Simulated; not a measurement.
C2H3O2, charge -1, singlet, at the geometry of the source list (a gas-phase anion, which may not be bound at this level); the program with CCSD(T)/6-31G*.

Input for the program:
Input:
```yaml
crystal:
  periodic: [false, false, false]
  atoms:
    - {symbol: C, position_ang: [-1.05528800, -0.06733800, 0.00000000]}
    - {symbol: O, position_ang: [-0.83509800, -1.26168100, 0.00000000]}
    - {symbol: O, position_ang: [-0.12407900, 0.90336900, 0.00000000]}
    - {symbol: H, position_ang: [-2.05243900, 0.39112600, 0.00000000]}
    - {symbol: C, position_ang: [1.23282000, 0.41381500, 0.00000000]}
    - {symbol: H, position_ang: [1.41704200, -0.18964400, 0.88939700]}
    - {symbol: H, position_ang: [1.41704200, -0.18964400, -0.88939700]}
basis:
  gaussian:
    orbitals: 6-31G*
total_charge: -1
magnetization: {spin_polarized: false}
correlation: {method: ccsd_t}
```

What the program printed (banner, timings and long lists left out):

```
Functional definition: HF
641 factors; integrals over basis functions are off by at most 9.9e-4 eV
mean field evaluation 1: about -6175.6917 eV, gradient 3.9e1 eV
mean field evaluation 2: about -6175.6978 eV, gradient 3.9e1 eV
mean field evaluation 4: about -6179.1961 eV, gradient 5.0e0 eV
mean field evaluation 8: about -6179.2681 eV, gradient 4.6e-1 eV
mean field evaluation 16: about -6179.1878 eV, gradient 5.0e0 eV
mean field -6179.27007020 eV, -227.0839866203 hartree, gradient 5.0e-6 eV, S^2 0.000000; 0 other end points of the search recorded, 0 dependent functions left out
4 core orbitals not correlated
reference -6179.27007020 eV, -227.0839866203 hartree; 12, 12 occupied and 50, 50 virtual orbitals, 641 factors
second order -16.74937888 eV of doubles, -0.00000000 eV of singles
cycle   1  -16.63224159 eV  change    1.2e-1 eV  update   1.2e-1
cycle   2  -17.15169761 eV  change   -5.2e-1 eV  update   3.6e-2
cycle   3  -17.29427486 eV  change   -1.4e-1 eV  update   2.0e-2
cycle   4  -17.28350416 eV  change    1.1e-2 eV  update   5.3e-3
cycle   5  -17.28205967 eV  change    1.4e-3 eV  update   2.5e-3
cycle   6  -17.28255412 eV  change   -4.9e-4 eV  update   8.7e-4
cycle   7  -17.28208429 eV  change    4.7e-4 eV  update   4.4e-4
cycle   8  -17.28191581 eV  change    1.7e-4 eV  update   1.6e-4
cycle   9  -17.28203773 eV  change   -1.2e-4 eV  update   5.3e-5
cycle  10  -17.28206516 eV  change   -2.7e-5 eV  update   2.2e-5
perturbative correction -0.56000899 eV, -0.0205799508 hartree
Total energy: -6197.11214435 eV, -227.7396707514 hartree
```
